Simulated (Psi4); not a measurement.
# BLYP/cc-pVDZ run of C2H5NS (SMILES [H]/N=C(/C)S), part 2 of 2

Psi4 1.11.

### 3 The distorted shape, same level

File c2h5ns.inp:

```
memory 1600 mb

molecule geom {
  0 1
  C      1.188554     0.857500    -0.947054
  C      0.605054    -0.488500    -0.663154
  N      1.020354    -1.518200    -1.263154
  S     -1.341500    -0.591100     1.162800
  H      1.618054     1.289500    -0.039854
  H      0.417554     1.541900    -1.309554
  H      1.965554     0.752900    -1.702654
  H      0.537054    -2.367600    -0.975054
  H     -1.380200     0.716700     1.459800
  symmetry c1
  no_reorient
  no_com
}

set {
  basis                cc-pVDZ
  puream               true
  e_convergence        1e-09
  d_convergence        1e-08
  scf_type             pk
  dft_radial_points    99
  dft_spherical_points 590
}

e_tot, wfn = gradient('blyp', return_wfn=True)
oeprop(wfn, 'QUADRUPOLE', 'MAYER_INDICES', 'DIPOLE', title='BLYP')
```

On the command line:

```console
psi4 -n 1 c2h5ns.inp c2h5ns.out
```

c2h5ns.out:

```text
Psi4 1.11 release

gradient() will perform analytic gradient computation.

   => Loading Basis Set <=

    Name: CC-PVDZ
    Role: ORBITAL
    Keyword: BASIS

         ---------------------------------------------------------
                                   SCF
                              RKS Reference
                        1 Threads,   1525 MiB Core
         ---------------------------------------------------------

  ==> Geometry <==

    Molecular point group: c1
    Full point group: C1

    Geometry (in Angstrom), charge = 0, multiplicity = 1:

       Center              X                  Y                   Z               Mass
    ------------   -----------------  -----------------  -----------------  -----------------
         C            1.188554000000     0.857500000000    -0.947054000000    12.000000000000
         C            0.605054000000    -0.488500000000    -0.663154000000    12.000000000000
         N            1.020354000000    -1.518200000000    -1.263154000000    14.003074004430
         S           -1.341500000000    -0.591100000000     1.162800000000    31.972071174400
         H            1.618054000000     1.289500000000    -0.039854000000     1.007825032230
         H            0.417554000000     1.541900000000    -1.309554000000     1.007825032230
         H            1.965554000000     0.752900000000    -1.702654000000     1.007825032230
         H            0.537054000000    -2.367600000000    -0.975054000000     1.007825032230
         H           -1.380200000000     0.716700000000     1.459800000000     1.007825032230

  Running in c1 symmetry.

  Rotational constants: A =      0.24865  B =      0.08804  C =      0.06582 [cm^-1]
  Rotational constants: A =   7454.20265  B =   2639.47169  C =   1973.19781 [MHz]
  Nuclear repulsion =  132.842180094251120

  Charge       = 0
  Multiplicity = 1
  Electrons    = 40
  Nalpha       = 20
  Nbeta        = 20

  ==> Algorithm <==

  SCF Algorithm Type is PK.
  DIIS enabled.
  MOM disabled.
  Fractional occupation disabled.
  Guess Type is SAD.
  Energy threshold   = 1.00e-09
  Density threshold  = 1.00e-08
  Integral threshold = 1.00e-12

  ==> Primary Basis <==

  Basis Set: CC-PVDZ
    Blend: CC-PVDZ
    Number of shells: 41
    Number of basis functions: 85
    Number of Cartesian functions: 89
    Spherical Harmonics?: true
    Max angular momentum: 2

  ==> DFT Potential <==

   => LibXC <=

    Version 7.1.2

   => Composite Functional: BLYP <=

    BLYP GGA Exchange-Correlation Functional

    Deriv               =              1
    GGA                 =           TRUE
    Meta                =          FALSE

    Exchange Hybrid     =          FALSE
    MP2 Hybrid          =          FALSE

   => Exchange Functionals <=

    1.0000     XC_GGA_X_B88

   => Correlation Functionals <=

    1.0000     XC_GGA_C_LYP

   => LibXC Density Thresholds  <==

    XC_GGA_C_LYP:  1.00E-14
    XC_GGA_X_B88:  1.00E-15

   => Molecular Quadrature <=

    Radial Scheme          =       TREUTLER
    Pruning Scheme         =           NONE
    Nuclear Scheme         =       TREUTLER

    Blocking Scheme        =         OCTREE
    BS radius alpha        =              1
    Pruning alpha          =              1
    Radial Points          =             99
    Spherical Points       =            590
    Total Points           =         495310
    Total Blocks           =           3512
    Max Points             =            256
    Max Functions          =             85
    Weights Tolerance      =       1.00E-15

  ==> Integral Setup <==

  Using in-core PK algorithm.
   Calculation information:
      Number of atoms:                   9
      Number of AO shells:              41
      Number of primitives:            141
      Number of atomic orbitals:        89
      Number of basis functions:        85

      Integral cutoff                 1.00e-12
      Number of threads:                 1

  Performing in-core PK
  Using 13362680 doubles for integral storage.
  We computed 357240 shell quartets total.
  Whereas there are 371091 unique shell quartets.

  ==> DiskJK: Disk-Based J/K Matrices <==

    J tasked:                  Yes
    K tasked:                   No
    wK tasked:                  No
    Memory [MiB]:              398
    Schwarz Cutoff:          1E-12

  Cached 50.0% of DFT collocation blocks in 0.512 [GiB].

  Minimum eigenvalue in the overlap matrix is 4.5710202210E-03.
  Reciprocal condition number of the overlap matrix is 9.0806589438E-04.
    Using symmetric orthogonalization.

  ==> Pre-Iterations <==

  SCF Guess: Superposition of Atomic Densities via on-the-fly atomic UHF (no occupation information).

   -------------------------
    Irrep   Nso     Nmo
   -------------------------
     A         85      85
   -------------------------
    Total      85      85
   -------------------------

  ==> Iterations <==

                        Total Energy        Delta E     RMS |[F,P]|

   @RKS iter SAD:  -531.33321496237215   -5.31333e+02   0.00000e+00
   @RKS iter   1:  -531.60057966271904   -2.67365e-01   1.06549e-02 ADIIS/DIIS
   @RKS iter   2:  -530.29958876887031    1.30099e+00   1.91401e-02 ADIIS/DIIS
   @RKS iter   3:  -531.81671966587533   -1.51713e+00   7.25109e-03 ADIIS/DIIS
   @RKS iter   4:  -532.02158130798102   -2.04862e-01   2.07603e-03 ADIIS/DIIS
   @RKS iter   5:  -531.99664895694639    2.49324e-02   2.47026e-03 ADIIS/DIIS
   @RKS iter   6:  -532.03388148349916   -3.72325e-02   7.82256e-04 ADIIS/DIIS
   @RKS iter   7:  -532.03708993157511   -3.20845e-03   1.52411e-04 ADIIS/DIIS
   @RKS iter   8:  -532.03717794197223   -8.80104e-05   4.22114e-05 DIIS
   @RKS iter   9:  -532.03718448796053   -6.54599e-06   7.94905e-06 DIIS
   @RKS iter  10:  -532.03718481259546   -3.24635e-07   2.16021e-06 DIIS
   @RKS iter  11:  -532.03718482637260   -1.37771e-08   1.11768e-06 DIIS
   @RKS iter  12:  -532.03718483365935   -7.28676e-09   1.25024e-07 DIIS
   @RKS iter  13:  -532.03718483372313   -6.37783e-11   3.65157e-08 DIIS
   @RKS iter  14:  -532.03718483373086   -7.73070e-12   1.29550e-08 DIIS
   @RKS iter  15:  -532.03718483373018    6.82121e-13   4.61790e-09 DIIS
  Energy and wave function converged.

  ==> Post-Iterations <==

   Electrons on quadrature grid:
      Ntotal   =   39.9999991990 ; deviation = -8.010e-07

    Orbital Energies [Eh]
    ---------------------

    Doubly Occupied:

       1A    -88.110172     2A    -14.057353     3A    -10.030174
       4A     -9.959241     5A     -7.649610     6A     -5.681058
       7A     -5.679275     8A     -5.669704     9A     -0.851880
      10A     -0.686903    11A     -0.603401    12A     -0.522751
      13A     -0.425313    14A     -0.400186    15A     -0.382836
      16A     -0.337997    17A     -0.308815    18A     -0.301402
      19A     -0.217063    20A     -0.179374

    Virtual:

      21A     -0.120133    22A     -0.052400    23A      0.020650
      24A      0.053678    25A      0.064120    26A      0.095424
      27A      0.096801    28A      0.180551    29A      0.247764
      30A      0.339771    31A      0.394637    32A      0.409146
      33A      0.426414    34A      0.432138    35A      0.449368
      36A      0.490733    37A      0.519110    38A      0.520223
      39A      0.541077    40A      0.550278    41A      0.553873
      42A      0.569126    43A      0.579314    44A      0.589127
      45A      0.620981    46A      0.629494    47A      0.643256
      48A      0.705529    49A      0.727342    50A      0.741147
      51A      0.758353    52A      0.862921    53A      0.931862
      54A      0.960270    55A      1.054076    56A      1.103053
      57A      1.159436    58A      1.261628    59A      1.316065
      60A      1.321685    61A      1.337418    62A      1.355395
      63A      1.410398    64A      1.437415    65A      1.511630
      66A      1.552738    67A      1.560147    68A      1.573987
      69A      1.596456    70A      1.703080    71A      1.767426
      72A      1.898932    73A      1.931648    74A      1.999727
      75A      2.007292    76A      2.037315    77A      2.151449
      78A      2.158291    79A      2.287785    80A      2.322065
      81A      2.382059    82A      2.387776    83A      2.446416
      84A      2.601190    85A      2.870680

    Final Occupation by Irrep:
              A
    DOCC [    20 ]
    NA   [    20 ]
    NB   [    20 ]

  @RKS Final Energy:  -532.03718483373018

   => Energetics <=

    Nuclear Repulsion Energy =            132.8421800942511197
    One-Electron Energy =                -993.4010712562978824
    Two-Electron Energy =                 373.6092711043253871
    DFT Exchange-Correlation Energy =     -45.0875647760088114
    Empirical Dispersion Energy =           0.0000000000000000
    VV10 Nonlocal Energy =                  0.0000000000000000
    Total Energy =                       -532.0371848337301799

Computation Completed

Properties will be evaluated at   0.000000,   0.000000,   0.000000 [a0]

Properties computed using the SCF density matrix

 Multipole Moments:

 ------------------------------------------------------------------------------------
     Multipole            Electronic (a.u.)      Nuclear  (a.u.)        Total (a.u.)
 ------------------------------------------------------------------------------------

 L = 1.  Multiply by 2.5417464519 to convert [e a0] to [Debye]
 Dipole X            :          1.4453102           -0.7594016            0.6859086
 Dipole Y            :         30.5976158          -30.1176991            0.4799167
 Dipole Z            :          4.1045791           -4.6597660           -0.5551870
 Magnitude           :                                                    1.0045015

 ------------------------------------------------------------------------------------

	total time  =         35 seconds =       0.58 minutes

         ------------------------------------------------------------
                                   SCF GRAD
         ------------------------------------------------------------

  ==> Geometry <==

    Molecular point group: c1
    Full point group: C1

    Geometry (in Angstrom), charge = 0, multiplicity = 1:

       Center              X                  Y                   Z               Mass
    ------------   -----------------  -----------------  -----------------  -----------------
         C            1.188554000000     0.857500000000    -0.947054000000    12.000000000000
         C            0.605054000000    -0.488500000000    -0.663154000000    12.000000000000
         N            1.020354000000    -1.518200000000    -1.263154000000    14.003074004430
         S           -1.341500000000    -0.591100000000     1.162800000000    31.972071174400
         H            1.618054000000     1.289500000000    -0.039854000000     1.007825032230
         H            0.417554000000     1.541900000000    -1.309554000000     1.007825032230
         H            1.965554000000     0.752900000000    -1.702654000000     1.007825032230
         H            0.537054000000    -2.367600000000    -0.975054000000     1.007825032230
         H           -1.380200000000     0.716700000000     1.459800000000     1.007825032230

  Nuclear repulsion =  132.842180094251120

  ==> Basis Set <==

  Basis Set: CC-PVDZ
    Blend: CC-PVDZ
    Number of shells: 41
    Number of basis functions: 85
    Number of Cartesian functions: 89
    Spherical Harmonics?: true
    Max angular momentum: 2

  ==> DirectJKGrad: Integral-Direct SCF Gradients <==

    Gradient:                    1
    J tasked:                  Yes
    K tasked:                   No
    wK tasked:                  No
    Integrals threads:           1
    Schwarz Cutoff:          1E-12

  ==> DFT Potential <==

   => LibXC <=

    Version 7.1.2

   => Composite Functional: BLYP <=

    BLYP GGA Exchange-Correlation Functional

    Deriv               =              1
    GGA                 =           TRUE
    Meta                =          FALSE

    Exchange Hybrid     =          FALSE
    MP2 Hybrid          =          FALSE

   => Exchange Functionals <=

    1.0000     XC_GGA_X_B88

   => Correlation Functionals <=

    1.0000     XC_GGA_C_LYP

   => LibXC Density Thresholds  <==

    XC_GGA_C_LYP:  1.00E-14
    XC_GGA_X_B88:  1.00E-15

   => Molecular Quadrature <=

    Radial Scheme          =       TREUTLER
    Pruning Scheme         =           NONE
    Nuclear Scheme         =       TREUTLER

    Blocking Scheme        =         OCTREE
    BS radius alpha        =              1
    Pruning alpha          =              1
    Radial Points          =             99
    Spherical Points       =            590
    Total Points           =         495310
    Total Blocks           =           3512
    Max Points             =            256
    Max Functions          =             85
    Weights Tolerance      =       1.00E-15

  -Total Gradient:
     Atom            X                  Y                   Z
    ------   -----------------  -----------------  -----------------
       1        0.012213405657    -0.006038226823    -0.012752342056
       2       -0.002416529019     0.012865830547     0.004853934858
       3        0.018680893381    -0.014254154882    -0.020570001162
       4       -0.026343672091     0.014712672247     0.027917864694
       5       -0.002841445452    -0.004583793195    -0.008969698474
       6        0.007650516150    -0.006773859856     0.002126765145
       7       -0.008089826019     0.003048479444     0.008254214601
       8        0.002963886513     0.016654325373     0.000525427987
       9       -0.001817911612    -0.015628225132    -0.001384922451

	total time  =         15 seconds =       0.25 minutes

Properties will be evaluated at   0.000000,   0.000000,   0.000000 [a0]

Properties computed using the BLYP density matrix

 Multipole Moments:

 ------------------------------------------------------------------------------------
     Multipole            Electronic (a.u.)      Nuclear  (a.u.)        Total (a.u.)
 ------------------------------------------------------------------------------------

 L = 1.  Multiply by 2.5417464519 to convert [e a0] to [Debye]
 Dipole X            :          1.4453102           -0.7594016            0.6859086
 Dipole Y            :         30.5976158          -30.1176991            0.4799167
 Dipole Z            :          4.1045791           -4.6597660           -0.5551870
 Magnitude           :                                                    1.0045015

 L = 2.  Multiply by 1.3450342976 to convert [e a0^2] to [Debye ang]
 Quadrupole XX       :       -224.3230306          198.5638796          -25.7591510
 Quadrupole XY       :        -29.1133287           29.0499400           -0.0633887
 Quadrupole XZ       :        177.7105267         -177.2606163            0.4499104
 Quadrupole YY       :       -157.1926662          136.7533918          -20.4392744
 Quadrupole YZ       :          2.8209855           -1.7851312            1.0358543
 Quadrupole ZZ       :       -198.7804612          173.2679644          -25.5124968
 Traceless XX        :        -30.8909779           29.0354676           -1.8555103
 Traceless YY        :         36.2393864          -32.7750201            3.4643663
 Traceless ZZ        :         -5.3484085            3.7395525           -1.6088561

 ------------------------------------------------------------------------------------

  Mayer Bond Indices:

  Irrep: 1 Size: 9 x 9

                 1                   2                   3                   4                   5

    1     0.00000000000000     1.06943710678781     0.00484716703155     0.03418116022835     0.94502971387663
    2     1.06943710678781     0.00000000000000     2.19020379617196     0.69521071379126     0.01954857351598
    3     0.00484716703155     2.19020379617196     0.00000000000000     0.17892626167491     0.02166441718523
    4     0.03418116022835     0.69521071379126     0.17892626167491     0.00000000000000     0.00538119547320
    5     0.94502971387663     0.01954857351598     0.02166441718523     0.00538119547320     0.00000000000000
    6     0.94497748066040     0.01956913503563     0.02169906249485     0.00535975309229    -0.00364175135836
    7     0.93226346459354     0.01991303126817     0.01123811534829     0.04750336345952    -0.00491039838441
    8     0.01049219684747     0.03601868288392     0.93347110720488     0.02180096178531     0.00194742371562
    9     0.00039701441640     0.00637527960751     0.00274694897530     0.98444236213718     0.00042437307360

                 6                   7                   8                   9

    1     0.94497748066040     0.93226346459354     0.01049219684747     0.00039701441640
    2     0.01956913503563     0.01991303126817     0.03601868288392     0.00637527960751
    3     0.02169906249485     0.01123811534829     0.93347110720488     0.00274694897530
    4     0.00535975309229     0.04750336345952     0.02180096178531     0.98444236213718
    5    -0.00364175135836    -0.00491039838441     0.00194742371562     0.00042437307360
    6     0.00000000000000    -0.00489857265497     0.00193467839530     0.00042067252926
    7    -0.00489857265497     0.00000000000000     0.00247363105374     0.00027275527270
    8     0.00193467839530     0.00247363105374     0.00000000000000     0.00062587158859
    9     0.00042067252926     0.00027275527270     0.00062587158859     0.00000000000000

  Atomic Valences:

 #  #
 Irrep: 1
      1:    3.941625304442147
      2:    4.056276319062233
      3:    3.364796876086969
      4:    1.972805771642008
      5:    0.985443547097499
      6:    0.985420458194395
      7:    1.003855389956569
      8:    1.008764553474826
      9:    0.995705277600543

    Psi4 run time: 0:00:49.83
```

Run time: 52 s. Hardware: 1 thread of AMD EPYC 7R43 (Zen 3), shared host; peak memory 0.96 GiB.

### 4 Outcome

What follows sums up all 2 parts.

At BLYP/cc-pVDZ:

| quantity | value |
| --- | --- |
| first shape: total energy | -532.09028 Eh |
| first shape: dipole moment | 1.77 D |
| first shape: HOMO energy | -5.73 eV |
| first shape: LUMO energy | -0.62 eV |
| first shape: HOMO–LUMO gap | 5.11 eV |
| first shape: largest force on an atom | 1.561 eV/Å |
| distorted shape: total energy | -532.03718 Eh |
| distorted shape: dipole moment | 2.55 D |
| distorted shape: HOMO energy | -4.88 eV |
| distorted shape: LUMO energy | -3.27 eV |
| distorted shape: HOMO–LUMO gap | 1.61 eV |
| distorted shape: largest force on an atom | 2.114 eV/Å |
| energy change with the C2–S4 bond stretched from 1.781 to 2.671 Å | 1.445 eV |

In words: One bond (distorted shape) is far stretched, which a spin-restricted single reference describes badly; a broken-symmetry solution may lie lower. With the C2–S4 bond stretched from 1.781 to 2.671 Å the energy rises by 1.44 eV (33 kcal/mol). The first shape isn't relaxed at this level, so the change isn't measured from a minimum. A restricted reference can't describe the breaking bond well at this length. The largest force (first shape) is 1.56 eV/Å: the shape isn't a stationary point for this species at this level.
